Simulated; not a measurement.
Input:

Input:
```yaml
crystal:
  periodic: [false, false, false]
  atoms:
    - {symbol: C, position_ang: [0.00459725, -0.00249754, 0.33487939]}
    - {symbol: C, position_ang: [0.02158522, -0.01172655, 1.57233990]}
    - {symbol: C, position_ang: [-0.01550427, 0.00842296, -1.12938267]}
    - {symbol: H, position_ang: [-0.01786863, 1.02668686, -1.54815061]}
    - {symbol: H, position_ang: [0.85593006, -0.49887077, -1.57152384]}
    - {symbol: H, position_ang: [-0.90213069, -0.49300933, -1.54734531]}
basis:
  gaussian:
    orbitals: def2-TZVPD
hamiltonian:
  xc: {name: wB97M-V}
total_charge: -1
output: {forces: true}
```

Task: Predict the final energy.

Result: -116.02212 Eh (wB97M-V/def2-TZVPD). The basis has 138 functions.

It need not be the lowest isomer of its formula. Whether it binds its extra electron was not tested at this geometry.
